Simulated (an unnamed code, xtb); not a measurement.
System: NO (charge 0, doublet). SMILES: [N][O]
Geometry from a B3LYP-D3(BJ)/def2-TZVP (unnamed code) optimisation:
```xyz
2

N      0.0000     0.0000    -0.6106
O      0.0000     0.0000     0.5343
```
Charge 0, spin multiplicity 2.

Harmonic wavenumbers from GFN2-xTB (xtb, at its own minimum), cm⁻¹: 1949.

**Question.** Give the harmonic wavenumbers at B3LYP-D3(BJ)/def2-TZVP (unnamed code, finite differences of forces, unscaled).

**Answer.** 1977 cm⁻¹. Zero-point energy 2.8 kcal/mol.

**Question.** From these and the geometry, give the ideal-gas thermochemistry at 298.15 K and 1 atm (rigid rotor, harmonic oscillator).

**Answer.** Point group C∞v, rotational symmetry number 1. Rotational constants 51.62, 51.62 GHz. S(trans) 36.13, S(rot) 11.51, S(vib) 0.00, S(elec, spin only) 1.38, S 49.0 cal/(mol K). H(298) - H(0) 2.07 kcal/mol; G - E(el) -9.7 kcal/mol.
